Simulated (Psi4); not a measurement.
**CHP (SMILES C#P): QCISD(T)/jun-cc-pVDZ**

What is the energy difference between two shapes of CHP at QCISD(T)/jun-cc-pVDZ? 

The results are computed with Psi4 1.11.

5 further runs of the same task are left out: 5 set aside as unsound or not needed.

### 1 Starting point

The species is CHP (3 atoms), meant as a singlet with charge 0. SMILES: `C#P`. The shape is that of a GFN2-xTB (4 decimals) optimisation.

Bond lengths: C1–P2 1.547 Å, C1–H3 1.056 Å. Angles: P2–C1–H3 179.7°.

### 2 The energy at QCISD(T)/jun-cc-pVDZ

The input, chp.sdf:

```

     RDKit          3D

  3  2  0  0  0  0  0  0  0  0999 V2000
   -0.1371    0.0598   -0.0664 C   0  0  0  0  0  0  0  0  0  0  0  0
    1.1492   -0.5127    0.5742 P   0  0  0  0  0  0  0  0  0  0  0  0
   -1.0121    0.4528   -0.5078 H   0  0  0  0  0  0  0  0  0  0  0  0
  2  1  3  0
  3  1  1  0
M  END
$$$$
```

The input, calc.py:

```python
import psi4
from rdkit import Chem

psi4.set_memory(1600000000)
psi4.set_num_threads(1)
psi4.core.set_output_file('run.log', False)

rd = Chem.SDMolSupplier('chp.sdf', removeHs=False, sanitize=False)[0]
xyz = rd.GetConformer().GetPositions()
atoms = '\n'.join(f'{a.GetSymbol()} {x:.4f} {y:.4f} {z:.4f}' for a, (x, y, z) in zip(rd.GetAtoms(), xyz))
molecule = psi4.geometry('0 1\n' + atoms + '')

options = {'basis': 'jun-cc-pVDZ', 'freeze_core': True, 'scf_type': 'pk'}
psi4.set_options(options)

e_tot, wfn = psi4.energy('qcisd(t)', return_wfn=True)
print('E =', round(e_tot, 9))
for k, v in sorted(psi4.core.scalar_variables().items()):
    print(f'{k:45s} {v:18.10f}')
```

Launch:

```console
$ python calc.py
```

run.log:

```text
[...]
  Running in cs symmetry.
[...]
  Nuclear repulsion =   36.846083910748661
[...]
  Multiplicity = 1
[...]
  Nalpha       = 11
  Nbeta        = 11
[...]
    Number of basis functions: 45
[...]
   @RHF iter   1:  -379.07961801407538   -6.92710e-01   7.86555e-03 DIIS/ADIIS
[...]
   @RHF iter  10:  -379.12840018063952   -2.33058e-12   7.65556e-09 DIIS
[...]
    Orbital Energies [Eh]
    ---------------------
    Doubly Occupied:
       1Ap   -79.961826     2Ap   -11.289625     3Ap    -7.505935
       4Ap    -5.398816     5Ap    -5.397370     1App   -5.397370
       6Ap    -0.972022     7Ap    -0.737931     8Ap    -0.495992
       9Ap    -0.383739     2App   -0.383738
[...]
  @RHF Final Energy:  -379.12840018063952
   => Energetics <=
    Nuclear Repulsion Energy =             36.8460839107486606
    One-Electron Energy =                -596.1002409985557051
    Two-Electron Energy =                 180.1257569071674709
    Total Energy =                       -379.1284001806395736
[...]
 Multipole Moments:
 ------------------------------------------------------------------------------------
     Multipole            Electronic (a.u.)      Nuclear  (a.u.)        Total (a.u.)
 ------------------------------------------------------------------------------------
 L = 1.  Multiply by 2.5417464519 to convert [e a0] to [Debye]
 Dipole X            :         -1.2384290            1.3363721            0.0979431
 Dipole Y            :         -1.8875497            2.0314341            0.1438844
 Dipole Z            :          0.0000000            0.0000000            0.0000000
 Magnitude           :                                                    0.1740562
[...]
      * MP2 total energy:                   -379.378647447992
[...]
      * MP3 total energy:                   -379.388052535228
[...]
      * QCISD total energy:                 -379.394839400305
[...]
```

Run time: 4.2 s. Hardware: 1 thread of Intel Xeon Platinum 8488C (Sapphire Rapids), shared host; peak memory 0.32 GiB.

### 3 The distorted shape

The input, run.py:

```python
import psi4

psi4.set_memory(1600000000)
psi4.set_num_threads(1)
psi4.set_output_file('psi4.out', False)

mol = psi4.geometry("""
C     -0.135064     0.046581    -0.067705
P      1.166287    -0.505224     0.578085
H     -1.003852     0.441926    -0.524074
""")

psi4.set_options({
    'basis': 'jun-cc-pVDZ',
    'freeze_core': True,
    'scf_type': 'pk',
})

E = psi4.energy('qcisd(t)')
print(f'total energy {E:.8f} hartree = {E * 27.211386:.5f} eV')
for k, v in sorted(psi4.core.scalar_variables().items()):
    print(f'{k:45s} {v:18.10f}')
```

Launch:

```console
$ python run.py
```

psi4.out:

```text
[...]
  Running in cs symmetry.
[...]
  Nuclear repulsion =   36.686683673489618
[...]
  Multiplicity = 1
[...]
  Nalpha       = 11
  Nbeta        = 11
[...]
    Number of basis functions: 45
[...]
   @RHF iter   1:  -379.07987140779301   -7.03646e-01   7.78609e-03 ADIIS/DIIS
[...]
   @RHF iter  12:  -379.12795632330779   -1.53477e-12   5.52544e-09 DIIS
[...]
    Orbital Energies [Eh]
    ---------------------
    Doubly Occupied:
       1Ap   -79.963388     2Ap   -11.291650     3Ap    -7.506967
       4Ap    -5.399774     5Ap    -5.398443     1App   -5.398442
       6Ap    -0.970340     7Ap    -0.737824     8Ap    -0.496337
       9Ap    -0.382577     2App   -0.382570
[...]
  @RHF Final Energy:  -379.12795632330779
   => Energetics <=
    Nuclear Repulsion Energy =             36.6866836734896182
    One-Electron Energy =                -595.7726583739350872
    Two-Electron Energy =                 179.9580183771377335
    Total Energy =                       -379.1279563233077852
[...]
 Multipole Moments:
 ------------------------------------------------------------------------------------
     Multipole            Electronic (a.u.)      Nuclear  (a.u.)        Total (a.u.)
 ------------------------------------------------------------------------------------
 L = 1.  Multiply by 2.5417464519 to convert [e a0] to [Debye]
 Dipole X            :         -1.2399990            1.3497618            0.1097628
 Dipole Y            :         -1.8951233            2.0327154            0.1375921
 Dipole Z            :          0.0000000            0.0000000            0.0000000
 Magnitude           :                                                    0.1760098
[...]
      * MP2 total energy:                   -379.379094210189
[...]
      * MP3 total energy:                   -379.388170138019
[...]
      * QCISD total energy:                 -379.395123770575
[...]
```

Wall time 3.9 s (1 thread of Intel Xeon Platinum 8488C (Sapphire Rapids), shared host); peak memory 0.29 GiB.

### 4 Results

Level: QCISD(T)/jun-cc-pVDZ, 6 core orbitals frozen.

```
                                                    quantity          value
                                   first shape: total energy  -379.40827 Eh
            first shape: HOMO energy (Hartree–Fock orbitals)      -10.44 eV
            first shape: LUMO energy (Hartree–Fock orbitals)        1.53 eV
          first shape: HOMO–LUMO gap (Hartree–Fock orbitals)       11.97 eV
    first shape: correlation energy (6 core orbitals frozen)     -279.9 mEh
                                  first shape: T1 diagnostic          0.017
                               distorted shape: total energy  -379.40869 Eh
        distorted shape: HOMO energy (Hartree–Fock orbitals)      -10.41 eV
        distorted shape: LUMO energy (Hartree–Fock orbitals)        1.51 eV
      distorted shape: HOMO–LUMO gap (Hartree–Fock orbitals)       11.92 eV
distorted shape: correlation energy (6 core orbitals frozen)     -280.7 mEh
                              distorted shape: T1 diagnostic          0.017
                      energy change with the atoms displaced      -0.011 eV
```

What this shows: With the atoms displaced the energy falls by 0.01 eV (0.3 kcal/mol). The first shape isn't relaxed at this level, so the change isn't measured from a minimum.
